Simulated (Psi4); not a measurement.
**TPSS/jun-cc-pVDZ (sweep point 2) run of C6H6 (Benzvalene)**

Aim: the vertical electron affinity of C6H6 (Benzvalene) at TPSS/jun-cc-pVDZ (sweep point 2), from 2 runs. Input form: a Python script.

Program for the calculation: Psi4 1.11.

2 further runs of the same task are left out: 1 that didn't finish, 1 set aside as unsound or not needed.

## (1) The molecule

The species is C6H6 (12 atoms), meant as a singlet with charge 0. As SMILES, `C1=CC2C3C1C23`. Geometry: relaxed at PBE0-D4/def2-TZVP. This is one conformer, not always the lowest.

Bond lengths: C1–C2 1.331 Å, C2–C3 1.501 Å, C3–C4 1.516 Å, C1–C5 1.501 Å, C4–C5 1.516 Å, C3–C6 1.516 Å, C4–C6 1.439 Å, C5–C6 1.516 Å, C1–H7 1.080 Å, C2–H8 1.080 Å, C3–H9 1.083 Å, C4–H10 1.080 Å, C5–H11 1.083 Å, C6–H12 1.080 Å. Some angles: C1–C2–C3 105.5°, C2–C1–C5 105.5°, C2–C3–C4 108.7°, C2–C3–C6 108.7°, C4–C3–C6 56.7°, C3–C4–C5 89.5°, C3–C4–C6 61.7°, C5–C4–C6 61.7°, C1–C5–C4 108.7°, C1–C5–C6 108.7°.

## (2) The energy at TPSS/jun-cc-pVDZ (sweep point 2)

c6h6.py

```python
import psi4

psi4.set_memory('1600 MB')
psi4.set_num_threads(1)
psi4.core.set_output_file('psi4.out', False)

geom = psi4.geometry("""
0 1
C     -0.524790    -1.200480    -0.595490
C     -0.082000    -1.277450     0.657690
C      0.395270     0.103330     1.000410
C      0.887780     0.776570    -0.265960
C     -0.314560     0.226720    -1.008650
C     -0.425830     1.110400     0.218640
H     -0.950080    -1.977870    -1.213180
H     -0.056260    -2.133250     1.316240
H      0.817850     0.372370     1.960410
H      1.761520     1.350110    -0.539440
H     -0.576140     0.614680    -1.985180
H     -0.932760     2.034850     0.454530
symmetry c1
""")

options = {'basis': 'jun-cc-pVDZ', 'puream': True, 'scf_type': 'pk', 'dft_radial_points': 99, 'dft_spherical_points': 590}
psi4.set_options(options)

energy_value = psi4.energy("tpss")
print(f'total energy {energy_value:.8f} hartree = {energy_value * 27.211386:.5f} eV')
```

On the command line:

```
$ python c6h6.py
```

psi4.out:

```text
[...]
  Running in c1 symmetry.
[...]
  Nuclear repulsion =  215.354489485938529
[...]
  Multiplicity = 1
[...]
  Nalpha       = 21
  Nbeta        = 21
[...]
    Number of basis functions: 138
[...]
   @RKS iter   1:  -231.42457690077012    6.87363e-01   8.29364e-03 DIIS/ADIIS
[...]
   @RKS iter   9:  -232.19651614531438   -9.46383e-08   5.26016e-07 DIIS
[...]
    Orbital Energies [Eh]
    ---------------------
    Doubly Occupied:
       1A    -10.018649     2A    -10.018643     3A    -10.013560
       4A    -10.013298     5A     -9.986752     6A     -9.986100
       7A     -0.888950     8A     -0.703543     9A     -0.642138
      10A     -0.531421    11A     -0.509573    12A     -0.500311
      13A     -0.490411    14A     -0.422294    15A     -0.346238
      16A     -0.341526    17A     -0.335534    18A     -0.319213
      19A     -0.267871    20A     -0.236557    21A     -0.189712
[...]
  @RKS Final Energy:  -232.19651614531438
   => Energetics <=
    Nuclear Repulsion Energy =            215.3544894859385295
    One-Electron Energy =                -737.6077916735778217
    Two-Electron Energy =                 324.9617955771855122
    DFT Exchange-Correlation Energy =     -34.9050095348606035
    Empirical Dispersion Energy =           0.0000000000000000
    VV10 Nonlocal Energy =                  0.0000000000000000
    Total Energy =                       -232.1965161453143764
[...]
 Multipole Moments:
 ------------------------------------------------------------------------------------
     Multipole            Electronic (a.u.)      Nuclear  (a.u.)        Total (a.u.)
 ------------------------------------------------------------------------------------
 L = 1.  Multiply by 2.5417464519 to convert [e a0] to [Debye]
 Dipole X            :         -0.0196720            0.1109238            0.0912519
 Dipole Y            :         -0.0791558            0.4512714            0.3721155
 Dipole Z            :          0.0020360           -0.0114677           -0.0094317
 Magnitude           :                                                    0.3832569
[...]
```

On the terminal:

```text
total energy -232.19651615 hartree = -6318.38903 eV
```

It took 1.7 min on 1 thread of Intel Xeon Platinum 8488C (Sapphire Rapids), shared host; peak memory 1.1 GiB.

## (3) The doublet anion at the same level

job.py

```python
import psi4

psi4.set_memory(1600000000)
psi4.set_num_threads(1)
psi4.core.set_output_file('psi4.out', False)

m = psi4.geometry("""
-1 2
C     -0.524790    -1.200480    -0.595490
C     -0.082000    -1.277450     0.657690
C      0.395270     0.103330     1.000410
C      0.887780     0.776570    -0.265960
C     -0.314560     0.226720    -1.008650
C     -0.425830     1.110400     0.218640
H     -0.950080    -1.977870    -1.213180
H     -0.056260    -2.133250     1.316240
H      0.817850     0.372370     1.960410
H      1.761520     1.350110    -0.539440
H     -0.576140     0.614680    -1.985180
H     -0.932760     2.034850     0.454530
units angstrom
symmetry c1
""")

psi4.set_options({
    'basis': 'jun-cc-pVDZ',
    'reference': 'uks',
    'puream': True,
    'scf_type': 'pk',
    'dft_radial_points': 99,
    'dft_spherical_points': 590,
    'maxiter': 100,
})

e = psi4.energy("TPSS")
print(f'TPSS energy: {e:.10f} Eh')
for k, v in sorted(psi4.core.scalar_variables().items()):
    print(f'{k:45s} {v:18.10f}')
```

On the command line:

```
$ python job.py
```

psi4.out:

```text
[...]
  Running in c1 symmetry.
[...]
  Nuclear repulsion =  215.354489485938529
[...]
  Multiplicity = 2
[...]
  Nalpha       = 22
  Nbeta        = 21
[...]
    Number of basis functions: 138
[...]
   @UKS iter   1:  -230.94980562715006    1.16213e+00   9.99967e-03 DIIS/ADIIS
[...]
   @UKS iter  13:  -232.15423462649727   -9.92345e-08   3.23995e-07 DIIS
[...]
   @S^2 Observed:                7.500729509E-01
[...]
    Orbital Energies [Eh]
    ---------------------
    Alpha Occupied:
       1A     -9.884097     2A     -9.884091     3A     -9.873024
       4A     -9.872761     5A     -9.866251     6A     -9.865600
       7A     -0.753893     8A     -0.578473     9A     -0.510321
      10A     -0.390004    11A     -0.377508    12A     -0.376628
      13A     -0.357346    14A     -0.291282    15A     -0.216589
      16A     -0.214675    17A     -0.202071    18A     -0.192631
      19A     -0.133113    20A     -0.100012    21A     -0.064314
      22A      0.090522
    Alpha Virtual:
      23A      0.100990    24A      0.102489    25A      0.103895
[...]
  @UKS Final Energy:  -232.15423462649727
   => Energetics <=
    Nuclear Repulsion Energy =            215.3544894859385295
    One-Electron Energy =                -743.0759362648041133
    Two-Electron Energy =                 330.5648295191758734
    DFT Exchange-Correlation Energy =     -34.9976173668075674
    Empirical Dispersion Energy =           0.0000000000000000
    VV10 Nonlocal Energy =                  0.0000000000000000
    Total Energy =                       -232.1542346264972707
[...]
 Multipole Moments:
 ------------------------------------------------------------------------------------
     Multipole            Electronic (a.u.)      Nuclear  (a.u.)        Total (a.u.)
 ------------------------------------------------------------------------------------
 L = 1.  Multiply by 2.5417464519 to convert [e a0] to [Debye]
 Dipole X            :         -0.9397830            0.1109238           -0.8288591
 Dipole Y            :         -3.8348337            0.4512714           -3.3835623
 Dipole Z            :          0.0963015           -0.0114677            0.0848338
 Magnitude           :                                                    3.4846374
[...]
```

Standard output:

```text
TPSS energy: -232.1542346265 Eh
CURRENT ENERGY                                   -232.1542346265
CURRENT REFERENCE ENERGY                         -232.1542346265
DD SOLVATION ENERGY                                 0.0000000000
DFT FUNCTIONAL TOTAL ENERGY                      -232.1542346265
DFT TOTAL ENERGY                                 -232.1542346265
DFT VV10 ENERGY                                     0.0000000000
DFT XC ENERGY                                     -34.9976173668
GRID ELECTRONS ALPHA                               22.0000012184
GRID ELECTRONS BETA                                21.0000005984
GRID ELECTRONS TOTAL                               43.0000018168
NUCLEAR REPULSION ENERGY                          215.3544894859
ONE-ELECTRON ENERGY                              -743.0759362648
PCM POLARIZATION ENERGY                             0.0000000000
PE ENERGY                                           0.0000000000
SCF ITERATION ENERGY                             -232.1542346265
SCF ITERATIONS                                     13.0000000000
SCF TOTAL ENERGY                                 -232.1542346265
TWO-ELECTRON ENERGY                               330.5648295192
XC GRID RADIAL POINTS                              99.0000000000
XC GRID SPHERICAL POINTS                          590.0000000000
XC GRID TOTAL POINTS                           657177.0000000000
```

It took 3.7 min on 1 thread of Intel Xeon Platinum 8488C (Sapphire Rapids), shared host; peak memory 1.1 GiB.

## (4) Results

Level: TPSS/jun-cc-pVDZ (sweep point 2).

```
                                         quantity          value
                       singlet C6H6: total energy  -232.19652 Eh
                      singlet C6H6: dipole moment         0.97 D
                        singlet C6H6: HOMO energy       -5.16 eV
                        singlet C6H6: LUMO energy       -0.54 eV
                      singlet C6H6: HOMO–LUMO gap        4.63 eV
                      doublet anion: total energy  -232.15423 Eh
doublet anion: HOMO energy (highest over α and β)        2.46 eV
 doublet anion: LUMO energy (lowest over α and β)        2.69 eV
                              doublet anion: ⟨S²⟩          0.750
vertical electron affinity (to the doublet anion)      -1.151 eV
```

What this shows: The anion lies 1.15 eV (27 kcal/mol) above the neutral: the electron isn't bound at this level, and such a value depends on the basis. The HOMO (doublet anion) lies at positive energy, 2.46 eV, as semi-local functionals often give for anions; only total energies tell whether the electron is bound.
